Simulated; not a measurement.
Calculated with an electronic-structure code (gas phase, PBE0-D4/def2-TZVP geometries, no zero-point term in ΔE). CCSD(T)/CBS is the MP2 limit (def2-TZVPP, def2-QZVPP) plus CCSD(T) − MP2 in def2-TZVPP, frozen cores. This one scheme is used for every species. Functionals use def2-TZVPP. B3LYP here is the variant with VWN-RPA as its local correlation; programs differ in this. Each species was taken in one conformer, which may not be the lowest.

`CSC(C)F` + `NN` → `CNN` + `CC(F)S`  (substitution at a C–S bond)

`CSC(C)F`:

Z-matrix (Å, degrees):
```
C
S 1 1.799
H 1 1.090 2 106.1
H 1 1.090 2 110.6 3 117.5
H 1 1.090 2 112.3 3 -118.6
C 2 1.795 1 101.6 3 -169.6
F 6 1.389 2 110.8 1 69.6
C 6 1.507 2 115.8 1 -54.0
H 6 1.095 2 103.7 1 -175.9
H 8 1.091 6 110.9 2 63.1
H 8 1.092 6 109.5 2 -177.6
H 8 1.090 6 110.2 2 -57.7
```

`NN`:

Cartesian coordinates in Å:
```
N 0.716 -0.050 -0.184
N -0.514 -0.171 0.506
H 0.596 0.230 -1.152
H 1.272 0.653 0.283
H -1.226 0.457 0.150
H -0.845 -1.120 0.398
```

`CNN`:

Cartesian coordinates in Å:
```
C 0.846 0.640 0.210
N -0.154 0.014 -0.622
N -0.691 -1.123 0.019
H 0.478 0.944 1.203
H 1.225 1.528 -0.302
H 1.673 -0.056 0.358
H -0.878 0.688 -0.852
H -1.437 -0.888 0.670
H -1.062 -1.747 -0.685
```

`CC(F)S`:

Z-matrix (Å, degrees):
```
C
C 1 1.506
H 1 1.090 2 110.4
H 1 1.092 2 110.3 3 120.3
H 1 1.092 2 109.7 3 -120.3
F 2 1.384 1 108.6 3 176.4
S 2 1.800 1 114.3 3 -59.2
H 2 1.094 1 111.4 3 58.9
H 7 1.344 2 96.1 1 -45.3
```

```csv
species,B3LYP energy (Eh)
`CSC(C)F`,-616.69178
`NN`,-111.92217
`CNN`,-151.24441
`CC(F)S`,-577.36435
```

(1) Work out ΔE.

Largest T1 diagnostic among the species: 0.011.

## Answers

(1) ΔE = (-151.24441) + (-577.36435) − (-616.69178) − (-111.92217) = 0.00519 Eh = +0.14 eV. CCSD(T)/CBS gives +0.20 eV.

In def2-TZVPP, CCSD(T) changes the Hartree–Fock value by +0.06 eV (the triples alone add +0.01 eV) and MP2 changes it by +0.10 eV. The D4 term adds +0.04 eV with B3LYP and +0.02 eV with PBE0; it sums over pairs of atoms, weighted by their polarisabilities, and B3LYP, whose exchange is more repulsive, gets the larger term.

Wall-clock times of runs on species here (6 to 12 atoms): PBE0-D4/def2-TZVPP single point (4 runs), 0.75 to 7 s each on 2 to 4 threads; PBE0-D4/def2-TZVP relaxation (4 runs), 4.5 to 48 s each on 2 to 4 threads; MP2/def2-QZVPP single point (3 runs), 13 to 46 s each on 2 to 4 threads; PBE0-D4/def2-TZVP vibrational analysis (3 runs), 9 s to 4.3 min each on 2 threads; CCSD(T)/def2-TZVPP single point (4 runs), 2.1 s to 2.6 min each on 2 to 4 threads; CCSD(T)/def2-QZVPP single point, 3.7 min on 2 threads. They ran on Arm Neoverse V2 or Intel Xeon at 2.5 GHz (where recorded). Some hosts were shared, so the times are rough. The program was a development build.
